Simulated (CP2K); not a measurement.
# AM1 run of BH3S (SMILES BS)

Aim: the energy difference between two shapes of BH3S at AM1, from 2 runs. 

The results are computed with CP2K 2026.2.

5 further runs of the same task are left out: 3 that didn't finish, 2 set aside as unsound or not needed.

## (1) The system as given

BH3S has 5 atoms, charge 0, and is taken as a singlet. As SMILES, `BS`. Geometry: relaxed at PBE0-D4/def2-TZVP.

Bond lengths: B1–S2 1.765 Å, B1–H3 1.192 Å, B1–H4 1.190 Å, S2–H5 1.344 Å. Angles: B1–S2–H5 99.2°, S2–B1–H3 115.8°, S2–B1–H4 121.4°, H3–B1–H4 122.7°.

## (2) Energy and gradient at AM1

gas.inp

```
&GLOBAL
 PROJECT_NAME gas
 RUN_TYPE ENERGY_FORCE
 PRINT_LEVEL MEDIUM
&END GLOBAL

&FORCE_EVAL
 METHOD QS
 &DFT
  CHARGE 0
  MULTIPLICITY 1
  &QS
   METHOD AM1
   EPS_DEFAULT 1.0E-10
   &SE
    &COULOMB
     CUTOFF [angstrom] 50
     RC_RANGE [angstrom] 0
    &END COULOMB
    &EXCHANGE
     CUTOFF [angstrom] 50
     RC_RANGE [angstrom] 0
    &END EXCHANGE
   &END SE
  &END QS
  ! no periodic images
  &POISSON
   PERIODIC NONE
   POISSON_SOLVER ANALYTIC
  &END POISSON
  ! SCF settings
  &SCF
   SCF_GUESS ATOMIC
   EPS_SCF 1.0E-06
   MAX_SCF 150
   ADDED_MOS 4
   &DIAGONALIZATION
    ALGORITHM STANDARD
   &END DIAGONALIZATION
   &MIXING
    METHOD DIRECT_P_MIXING
    ALPHA 0.4
   &END MIXING
  &END SCF
  ! extra output
  &PRINT
   &MOMENTS
    PERIODIC F
    REFERENCE COM
    MAX_MOMENT 1
   &END MOMENTS
   &MO ON
    ENERGIES T
    OCCUPATION_NUMBERS T
    NDIGITS 6
    &EACH
     QS_SCF 0
    &END EACH
    ADD_LAST NUMERIC
   &END MO
   &HIRSHFELD OFF
   &END HIRSHFELD
  &END PRINT
 &END DFT
 &SUBSYS
  &CELL
   ABC [angstrom] 19 18.6 16.6
   PERIODIC NONE
  &END CELL
  &COORD
   B     -0.392100    -0.421000     0.088100
   S      0.161700     1.236900    -0.154300
   H     -1.562900    -0.556400     0.264200
   H      0.367100    -1.337600     0.074200
   H      1.476100     1.004400    -0.313600
  &END COORD
  &TOPOLOGY
   &CENTER_COORDINATES
   &END CENTER_COORDINATES
  &END TOPOLOGY
 &END SUBSYS
 ! extra output
 &PRINT
  &FORCES ON
  &END FORCES
 &END PRINT
&END FORCE_EVAL
```

Command:

```bash
$ OMP_NUM_THREADS=1 cp2k.psmp -i gas.inp -o gas.out
```

Standard output:

```text
CP2K| version string:                                       CP2K version 2026.2
[...]
 GLOBAL| Method name                                                        CP2K
[...]
 GLOBAL| Run type                                                   ENERGY_FORCE
[...]
                             - Atoms:                                          5
[...]
                             - Spherical basis functions:                     11
[...]
 Number of electrons:                                                         12
[...]
     1 P_Mix/Diag. 0.40E+00    0.0     0.89216352        -8.8457043145 -8.85E+00
[...]
    16 DIIS/Diag.  0.80E-07    0.0     0.00000022       -11.2158017308 -1.14E-12
  *** SCF run converged in    16 steps ***
  Core-core repulsion energy [eV]:                            320.60581412369879
  Core Hamiltonian energy [eV]:                              -460.88845476678932
  Two-electron integral energy [eV]:                         -329.82969102425267
  Electronic energy [eV]:                                    -625.80330027891569
  Total energy [eV]:                                         -305.19748615521684
  Atomic reference energy [eV]:                               305.18069291263799
  Heat of formation [kcal/mol]:                                -0.38726140442580
[...]
 SE_DIPOLE| Moment [Debye]         -1.03749017       0.93333639       0.05090328
 SE_DIPOLE| Derivative [a.u.]       0.00000000       0.00000000       0.00000000
 ENERGY| Total FORCE_EVAL ( QS ) energy [hartree]            -11.215801730777549
 FORCES| Atomic forces [hartree/bohr]
 FORCES|   Atom     x               y               z               |f|
 FORCES|      1  4.81975496E-03  1.63572281E-02 -2.30004898E-03   1.72069513E-02
 FORCES|      2 -2.31102951E-04 -2.05383538E-02  2.08187869E-03   2.06448929E-02
 FORCES|      3  2.92794345E-03  9.52111800E-04 -5.02379652E-04   3.11957610E-03
 FORCES|      4 -1.33779340E-03  1.71703479E-03  1.35371979E-05   2.17671379E-03
 FORCES|      5 -6.17880206E-03  1.51197910E-03  7.07012745E-04   6.40027676E-03
 FORCES| Sum    -2.08166817E-17  1.59594560E-16  1.73472348E-18
 FORCES| Total atomic force                                       1.60955792E-16
[...]
```

Wall time 0.42 s (1 thread of Arm Neoverse N1, shared host); peak memory 0.13 GiB.

## (3) The distorted shape at the same level

qs.inp

```
&GLOBAL
  PROJECT_NAME qs
  RUN_TYPE ENERGY_FORCE
  PRINT_LEVEL MEDIUM
&END GLOBAL
&FORCE_EVAL
  METHOD QS
  &DFT
    &QS
      METHOD AM1
      EPS_DEFAULT 1.0E-10
      &SE
        &COULOMB
          CUTOFF [angstrom] 50
          RC_RANGE [angstrom] 0
        &END COULOMB
        &EXCHANGE
          CUTOFF [angstrom] 50
          RC_RANGE [angstrom] 0
        &END EXCHANGE
      &END SE
    &END QS
    &POISSON
      PERIODIC NONE
      POISSON_SOLVER ANALYTIC
    &END POISSON
    &SCF
      SCF_GUESS ATOMIC
      EPS_SCF 1.0E-06
      MAX_SCF 150
      ADDED_MOS 4
      &DIAGONALIZATION
        ALGORITHM STANDARD
      &END DIAGONALIZATION
      &MIXING
        METHOD DIRECT_P_MIXING
        ALPHA 0.4
      &END MIXING
    &END SCF
    &PRINT
      &MOMENTS
        PERIODIC F
        REFERENCE COM
        MAX_MOMENT 1
      &END MOMENTS
      &MO ON
        ENERGIES T
        OCCUPATION_NUMBERS T
        NDIGITS 6
        &EACH
          QS_SCF 0
        &END EACH
        ADD_LAST NUMERIC
      &END MO
      &HIRSHFELD OFF
      &END HIRSHFELD
    &END PRINT
  &END DFT
  &SUBSYS
    &CELL
      ABC 19.2 18.6 16.7
      PERIODIC NONE
    &END CELL
    &COORD
      B     -0.447455    -0.390822     0.044050
      S      0.106452     1.240155     0.050668
      H     -1.596858    -0.428992     0.381072
      H      0.382354    -1.349803     0.080619
      H      1.603059     0.983545    -0.296167
    &END COORD
    &TOPOLOGY
      &CENTER_COORDINATES
      &END CENTER_COORDINATES
    &END TOPOLOGY
  &END SUBSYS
  &PRINT
    &FORCES ON
    &END FORCES
  &END PRINT
&END FORCE_EVAL
```

Command:

```bash
$ OMP_NUM_THREADS=1 cp2k.psmp -i qs.inp > qs.out 2>&1
```

Standard output:

```text
CP2K| version string:                                       CP2K version 2026.2
[...]
 GLOBAL| Method name                                                        CP2K
[...]
 GLOBAL| Run type                                                   ENERGY_FORCE
[...]
                             - Atoms:                                          5
[...]
                             - Spherical basis functions:                     11
[...]
 Number of electrons:                                                         12
[...]
     1 P_Mix/Diag. 0.40E+00    0.0     0.84983950        -8.9003678671 -8.90E+00
[...]
    15 DIIS/Diag.  0.22E-06    0.0     0.00000081       -11.1957868644 -2.55E-11
  *** SCF run converged in    15 steps ***
  Core-core repulsion energy [eV]:                            316.20946466408890
  Core Hamiltonian energy [eV]:                              -461.27627130208793
  Two-electron integral energy [eV]:                         -319.17209460860704
  Electronic energy [eV]:                                    -620.86231860639145
  Total energy [eV]:                                         -304.65285394230250
  Atomic reference energy [eV]:                               305.18069291263799
  Heat of formation [kcal/mol]:                                12.17225678736712
[...]
 SE_DIPOLE| Moment [Debye]         -1.27088544       0.85108825       0.50561569
 SE_DIPOLE| Derivative [a.u.]       0.00000000       0.00000000       0.00000000
 ENERGY| Total FORCE_EVAL ( QS ) energy [hartree]            -11.195786864361192
 FORCES| Atomic forces [hartree/bohr]
 FORCES|   Atom     x               y               z               |f|
 FORCES|      1  2.94081588E-02 -2.63766126E-02  2.63879789E-02   4.75067461E-02
 FORCES|      2  5.40377265E-02 -1.04958148E-02 -1.99337700E-02   5.85456506E-02
 FORCES|      3  3.84221828E-03 -7.98690634E-03 -9.28264850E-03   1.28343631E-02
 FORCES|      4 -3.66200521E-02  3.43097535E-02 -9.93172883E-03   5.11549279E-02
 FORCES|      5 -5.06680515E-02  1.05495802E-02  1.27601685E-02   5.33044743E-02
 FORCES| Sum    -8.32667268E-17 -1.35308431E-16  6.93889390E-18
 FORCES| Total atomic force                                       1.59027883E-16
[...]
```

Run time: 0.42 s. Hardware: 1 thread of Arm Neoverse N1, shared host; peak memory 0.13 GiB.

## (4) Summary of results

At AM1:

```
                                                  quantity          value
                                 first shape: total energy   -11.21580 Eh
                                first shape: dipole moment         1.40 D
                                  first shape: HOMO energy      -10.39 eV
                                  first shape: LUMO energy        0.69 eV
                                first shape: HOMO–LUMO gap       11.08 eV
    first shape: heat of formation at this unrelaxed shape  -0.4 kcal/mol
                     first shape: largest force on an atom     1.062 eV/Å
                             distorted shape: total energy   -11.19579 Eh
                            distorted shape: dipole moment         1.61 D
                              distorted shape: HOMO energy      -10.42 eV
                              distorted shape: LUMO energy        0.39 eV
                            distorted shape: HOMO–LUMO gap       10.80 eV
distorted shape: heat of formation at this unrelaxed shape  12.2 kcal/mol
                 distorted shape: largest force on an atom     3.011 eV/Å
                    energy change with the atoms displaced       0.545 eV
```

In words: With the atoms displaced the energy rises by 0.54 eV (52.5 kJ/mol). The first shape isn't relaxed at this level, so the change isn't measured from a minimum. The largest force (first shape) is 1.06 eV/Å: the shape isn't a stationary point for this species at this level.
